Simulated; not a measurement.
## Strength of the C–H bond: SiH2(CH3)Cl → SiH2(CH2)Cl + H

Species: SiH2(CH3)Cl ((chlorosilyl)methane), singlet; SiH2(CH2)Cl, doublet; H atom, doublet. 

Shapes, held fixed at every level: PBE0-D4/def2-TZVP. Flexible molecules stand in one conformer, not always the lowest. Programs: an electronic-structure code. The zero-point and thermal change to 298 K, harmonic and unscaled (PBE0-D4/def2-TZVP), is -28.9 kJ/mol.

```
               level                   kind  ΔH(298 K) (kJ/mol)  less CCSD(T)/CBS estimate core time (sum over the molecules)
         HF/def2-SVP           Hartree–Fock              +315.7                     -113.0                                  –
   PBE-D4/def2-TZVPP                    GGA              +415.5                      -13.2                              8.3 s
r2SCAN-D4/def2-TZVPP               meta-GGA              +408.0                      -20.7                               16 s
 B3LYP-D4/def2-TZVPP          global hybrid              +419.3                       -9.4                               15 s
  CCSD(T)/def2-TZVPP  coupled cluster or CI              +421.8                       -6.9                            2.4 min
     CCSD/def2-TZVPP  coupled cluster or CI              +417.4                      -11.3                                  –
CCSD(T)/CBS estimate  coupled cluster or CI              +428.7                        0.0                            3.3 min
```

The highest level, CCSD(T)/CBS estimate, gives ΔH(298 K) = +428.7 kJ/mol; the levels span +315.7 to +428.7. The column of differences is taken from that level and isn't an error. Hartree–Fock misses the correlation of the pair that is broken and comes out low. No measured value is set beside it here. Open shells run unrestricted unless RO is named. The CBS estimate extrapolates MP2 from def2-TZVPP and def2-QZVPP and adds CCSD(T) − MP2 in the triple-zeta set, cores frozen. Core time is wall time times threads, on shared x86 and Arm servers, and rough.

Timing: 17 of the runs behind this (inputs of 7 to 11 atoms) took 1.2 s to 7 min of wall time each (median 3.3 s), on 2 to 4 threads of Intel Xeon Platinum 8488C (where recorded). For example: CCSD(T)/def2-SVP single point (3 runs, 7 to 11 atoms), 1.2 to 6.5 s each on 2 to 4 threads; PBE0-D4/def2-TZVP vibrational analysis (2 runs, 7 to 8 atoms), 49 to 74 s each on 2 threads. Launch command of the longest: `dft run in.yaml --threads 4 --pin off --events-out ev --progress --plain --max-ram 10444MiB`. The times give a sense of scale, and aren't a controlled comparison. Some hosts were shared, and the program was a development build.
